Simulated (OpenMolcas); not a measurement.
**PH2 (SMILES [PH2]), step by step**

Wanted: a series of 9 runs (ROHF/pcseg-0, CASSCF(7,6)/pcseg-0, CASPT2(7,6)/pcseg-0, CASPT2[IPEA 0](7,6)/pcseg-0, SC-NEVPT2(7,6)/pcseg-0, PC-NEVPT2(7,6)/pcseg-0, MC-PDFT[tPBE](7,6)/pcseg-0, MRCI(7,6)/pcseg-0, and more) of PH2. 

The results are computed with OpenMolcas 26.06.

## 1. The system as given

PH2: 3 atoms, total charge 0, spin state doublet. As SMILES, `[PH2]`. The P1–H2 distance was set to 2.436 Å, away from the relaxed value. At this shape a bond of the SMILES string is far longer than usual.

Bond lengths: P1–H3 1.392 Å.

## 2. The energy at ROHF/pcseg-0 (run 1)

Contents of step1.inp:

```
&GATEWAY
  BASLIB
  $CurrDir
  COORD
  3
  angstrom
  P        0.816685      -1.300315       0.312874
  H        0.111510       1.027360       0.172420
  H       -0.323765      -1.722185      -0.364906
  BASIS
  pcseg-0
  GROUP
  NoSym

&SEWARD

&SCF
  UHF
  SPIN
  2
  PRORBITALS
  1 1

&RASSCF
  FILEORB
  $Project.UnaOrb
  SPIN
  2
  NACTEL
  1 0 0
  INACTIVE
  8
  RAS2
  1
  OUTORBITALS
  Canonical
  ORBLISTING
  Nothing
```

The basis set pcseg-0 is read from a file made from the Basis Set Exchange's data (not shown).

Launch:

```sh
export MOLCAS_MEM=1860
pymolcas step1.inp > step1.log
```

Log:

```text
--- Start Module: gateway ---
[...]
--- Stop Module: gateway /rc=_RC_ALL_IS_WELL_ ---
[...]
      Basis functions           17
[...]
--- Start Module: scf ---
[...]
       Convergence after  36 Iterations
[...]
::    Total SCF energy                               -341.3463669027
[...]
      Total spin, S                                     0.8430422581
[...]
--- Stop Module: scf /rc=_RC_ALL_IS_WELL_ ---
--- Start Module: rasscf ---
[...]
      Number of active orbitals                  1
[...]
      Spin quantum number                      0.5
[...]
      Active orbitals                            1
[...]
      Number of CSFs                             1
[...]
      Number of root(s) required                 1
[...]
      Convergence after 13 iterations
[...]
      printout of CI-coefficients larger than  0.05 for root  1
      energy=    -341.298940
      conf/sym  1     Coeff  Weight
             1  u   1.00000 1.00000
      Natural orbitals and occupation numbers for root  1
      sym 1:   1.000000
      ************************************************************************************************************************
      *                                                    Final results                                                     *
[...]
::    RASSCF root number  1 Total energy:   -341.29894027
[...]
      Total electronic charge=   17.000000
      Total            charge=   -0.000000
[...]
      Dipole Moment (debye):
      Origin of the operator (angstrom)=    0.7603   -1.2421    0.2879
                   X= -6.1249E-01               Y= -1.4751E+00               Z= -4.9840E-01           Total=  1.6731E+00
      Quadrupole Moment (debye*angstrom):
[...]
--- Stop Module: rasscf /rc=_RC_ALL_IS_WELL_ ---
[...]
```

Wall time 2.6 s (1 thread of Arm Neoverse V2, shared host); peak memory 0.37 GiB.

## 3. A single-point energy at CASSCF(7,6)/pcseg-0 (run 2)

Contents of step2.input:

```
* H2P CASSCF
>>> EXPORT MOLCAS_PRINT=2
&GATEWAY
BASLIB = $CurrDir
COORD
3
angstrom
P        0.816685      -1.300315       0.312874
H        0.111510       1.027360       0.172420
H       -0.323765      -1.722185      -0.364906
BASIS = pcseg-0
GROUP = NoSym
&SEWARD
&RASSCF
FILEORB = $CurrDir/step1.RasOrb
SPIN = 2
NACTEL = 7 0 0
INACTIVE = 5
RAS2 = 6
ORBLISTING = Nothing
```

The basis set pcseg-0 is read from a file made from the Basis Set Exchange's data (not shown).

Launch:

```sh
export MOLCAS_MEM=1860
pymolcas step2.input > step2.log
```

Log:

```text
--- Start Module: gateway ---
[...]
--- Stop Module: gateway /rc=_RC_ALL_IS_WELL_ ---
--- Start Module: seward ---
[...]
      Basis functions           17
--- Stop Module: seward /rc=_RC_ALL_IS_WELL_ ---
--- Start Module: rasscf ---
[...]
      Number of active orbitals                  6
[...]
      Spin quantum number                      0.5
[...]
      Active orbitals                            6
[...]
      Number of CSFs                           210
[...]
      Number of root(s) required                 1
[...]
      Convergence after  9 iterations
[...]
      printout of CI-coefficients larger than  0.05 for root  1
      energy=    -341.381627
      conf/sym  111111     Coeff  Weight
             1  222u00  -0.89499 0.80101
             5  22udu0  -0.18611 0.03464
             6  22uud0  -0.10710 0.01147
            32  220u20  -0.36641 0.13426
            61  202u02  -0.10416 0.01085
      Natural orbitals and occupation numbers for root  1
      sym 1:   1.995724   1.971080   1.678321   1.000000   0.323221   0.031655
      ************************************************************************************************************************
      *                                                    Final results                                                     *
[...]
::    RASSCF root number  1 Total energy:   -341.38162706
[...]
      Total electronic charge=   17.000000
      Total            charge=   -0.000000
[...]
      Dipole Moment (debye):
      Origin of the operator (angstrom)=    0.7603   -1.2421    0.2879
                   X= -8.3800E-01               Y= -6.8545E-01               Z= -5.3845E-01           Total=  1.2091E+00
      Quadrupole Moment (debye*angstrom):
[...]
--- Stop Module: rasscf /rc=_RC_ALL_IS_WELL_ ---
[...]
```

Run time: 1.7 s. Hardware: 1 thread of Arm Neoverse V2, shared host; peak memory 0.37 GiB.

Runs 3 to 5 aren't shown in full; the table further down has their settings and results.

## 4. A single-point energy at PC-NEVPT2(7,6)/pcseg-0 (run 6)

Contents of step6.input:

```
&GATEWAY
 BASLIB=$CurrDir
 COORD
 3
 angstrom
 P        0.816685      -1.300315       0.312874
 H        0.111510       1.027360       0.172420
 H       -0.323765      -1.722185      -0.364906
 BASIS=pcseg-0
 GROUP=NoSym

&SEWARD

&RASSCF
 FILEORB=$CurrDir/step2.RasOrb
 SPIN=2
 NACTEL=7 0 0
 INACTIVE=5
 RAS2=6
 ORBLISTING=Nothing

&CASPT2
 PC-NEVPT2
 FROZEN=5
```

The basis set pcseg-0 is read from a file made from the Basis Set Exchange's data (not shown).

Launch:

```sh
export MOLCAS_MEM=1860
pymolcas step6.input > step6.log
```

Log:

```text
--- Start Module: gateway ---
[...]
--- Stop Module: gateway /rc=_RC_ALL_IS_WELL_ ---
[...]
      Basis functions           17
[...]
--- Start Module: rasscf ---
[...]
      Number of active orbitals                  6
[...]
      Spin quantum number                      0.5
[...]
      Active orbitals                            6
[...]
      Number of CSFs                           210
[...]
      Number of root(s) required                 1
[...]
      Convergence after  4 iterations
[...]
      printout of CI-coefficients larger than  0.05 for root  1
      energy=    -341.381627
      conf/sym  111111     Coeff  Weight
             1  222u00   0.89498 0.80099
             5  22udu0   0.18612 0.03464
             6  22uud0   0.10710 0.01147
            32  220u20   0.36642 0.13426
            61  202u02   0.10417 0.01085
      Natural orbitals and occupation numbers for root  1
      sym 1:   1.995722   1.971074   1.678301   1.000000   0.323240   0.031663
      ************************************************************************************************************************
      *                                                    Final results                                                     *
[...]
::    RASSCF root number  1 Total energy:   -341.38162706
[...]
      Total electronic charge=   17.000000
      Total            charge=   -0.000000
[...]
      Dipole Moment (debye):
      Origin of the operator (angstrom)=    0.7603   -1.2421    0.2879
                   X= -8.3797E-01               Y= -6.8532E-01               Z= -5.3842E-01           Total=  1.2090E+00
      Quadrupole Moment (debye*angstrom):
[...]
--- Stop Module: rasscf /rc=_RC_ALL_IS_WELL_ ---
--- Start Module: caspt2 ---
[...]
 ###    WARNING: User changed nr of frozen orbitals.                         ###
 ###############################################################################
[...]
      E2 (Variational):          -0.0179414859
[...]
      E2 (Variational):          -0.0176672906
      Total energy:            -341.3992943516
[...]
      Reference weight:           0.99298
[...]
::    PC-NEVPT2 Root  1     Total energy:   -341.39956855
[...]
--- Stop Module: caspt2 /rc=_RC_ALL_IS_WELL_ ---
[...]
```

Run time: 1.7 s. Hardware: 1 thread of Arm Neoverse V2, shared host; peak memory 0.37 GiB.

Runs 7 to 8 aren't shown in full; the table further down has their settings and results.

## 5. A single-point energy at MRACPF(7,6)/pcseg-0 (run 9)

Contents of step9.input:

```
* H2P MR-ACPF
>>> EXPORT MOLCAS_PRINT=2

&GATEWAY
  BASLIB
  $CurrDir
  COORD
  3
  angstrom
  P        0.816685      -1.300315       0.312874
  H        0.111510       1.027360       0.172420
  H       -0.323765      -1.722185      -0.364906
  BASIS
  pcseg-0
  GROUP
  NoSym

&SEWARD

&RASSCF
  FILEORB
  $CurrDir/step2.RasOrb
  SPIN
  2
  NACTEL
  7 0 0
  INACTIVE
  5
  RAS2
  6
  ORBLISTING
  Nothing

&MOTRA
  LUMORB
  FROZEN
  5

&GUGA
  ELECTRONS
  7
  SPIN
  2
  INACTIVE
  0
  ACTIVE
  6
  CIALL
  1

&MRCI
  ACPF
```

The basis set pcseg-0 is read from a file made from the Basis Set Exchange's data (not shown).

Launch:

```sh
export MOLCAS_MEM=1860
pymolcas step9.input > step9.log
```

Log:

```text
--- Start Module: gateway ---
[...]
--- Stop Module: gateway /rc=_RC_ALL_IS_WELL_ ---
[...]
      Basis functions           17
[...]
      Number of active orbitals                  6
[...]
      Spin quantum number                      0.5
[...]
      Active orbitals                            6
[...]
      Number of CSFs                           210
[...]
      Number of root(s) required                 1
[...]
      Convergence after  4 iterations
[...]
      printout of CI-coefficients larger than  0.05 for root  1
      energy=    -341.381627
      conf/sym  111111     Coeff  Weight
             1  222u00   0.89498 0.80099
             5  22udu0   0.18612 0.03464
             6  22uud0   0.10710 0.01147
            32  220u20   0.36642 0.13426
            61  202u02   0.10417 0.01085
      Natural orbitals and occupation numbers for root  1
      sym 1:   1.995722   1.971074   1.678301   1.000000   0.323240   0.031663
      ************************************************************************************************************************
      *                                                    Final results                                                     *
[...]
::    RASSCF root number  1 Total energy:   -341.38162706
[...]
      Dipole Moment (debye):
      Origin of the operator (angstrom)=    0.7603   -1.2421    0.2879
                   X= -8.3797E-01               Y= -6.8532E-01               Z= -5.3842E-01           Total=  1.2090E+00
      Quadrupole Moment (debye*angstrom):
[...]
      *** WARNING: Default frozen orbitals is overwritten by user input.
      *** Default values:   5
[...]
--- Start Module: guga ---
[...]
--- Stop Module: guga /rc=_RC_ALL_IS_WELL_ ---
--- Start Module: mrci ---
[...]
       USE THE DEFAULT ACPF G-VALUE GFAC=  0.28571428571428570
[...]
    MR ACPF CALCULATION.
[...]
            REFERENCE CI ENERGY:  -341.38162706
[...]
        ACPF CORRELATION ENERGY:    -0.02423983
                    ACPF ENERGY:  -341.40586689
[...]
      Total electronic charge=   17.000000
      Total            charge=    0.000000
[...]
  ACPF State   1     Total energy:   -341.40586689
[...]
--- Stop Module: mrci /rc=_RC_ALL_IS_WELL_ ---
[...]
```

It took 2 s on 1 thread of Arm Neoverse V2, shared host; peak memory 0.37 GiB.

## 6. The series

| run | level | active rule | inactive | energy (Eh) | dipole moment (D) of the reference | wall time |
| --- | --- | --- | --- | --- | --- | --- |
| 1 | ROHF/pcseg-0 | – | – | -341.298940 | 1.67 | 2.6 s |
| 2 | CASSCF(7,6)/pcseg-0 | full valence | 5 | -341.381627 | 1.21 | 1.7 s |
| 3 | CASPT2(7,6)/pcseg-0 | full valence | 5 | -341.401152 | 1.21 | 1.6 s |
| 4 | CASPT2[IPEA 0](7,6)/pcseg-0 | full valence | 5 | -341.401913 | 1.21 | 1.7 s |
| 5 | SC-NEVPT2(7,6)/pcseg-0 | full valence | 5 | -341.399294 | 1.21 | 1.7 s |
| 6 | PC-NEVPT2(7,6)/pcseg-0 | full valence | 5 | -341.399569 | 1.21 | 1.7 s |
| 7 | MC-PDFT[tPBE](7,6)/pcseg-0 | full valence | 5 | -341.827023 | 1.21 | 1.8 s |
| 8 | MRCI(7,6)/pcseg-0 | full valence | 5 | -341.405639 | 1.21 | 2 s |
| 9 | MRACPF(7,6)/pcseg-0 | full valence | 5 | -341.405867 | 1.21 | 2 s |

## 7. Results

| quantity | value |
| --- | --- |
| run 9, MRACPF(7,6)/pcseg-0: total energy | -341.40587 Eh |
| run 9, MRACPF(7,6)/pcseg-0: dipole moment (CASSCF density) | 1.21 D |

What this shows: Below the ROHF energy at the same shape and in the same basis (pcseg-0): CASSCF(7,6) -82.7 mEh; CASPT2(7,6) -102.2 mEh; CASPT2[IPEA 0](7,6) -103.0 mEh; SC-NEVPT2(7,6) -100.4 mEh; PC-NEVPT2(7,6) -100.6 mEh; MRCI(7,6) -106.7 mEh. Active-space methods hold only the correlation inside their space unless a perturbation or CI step follows. All runs together took 17 s, the longest 2.6 s.
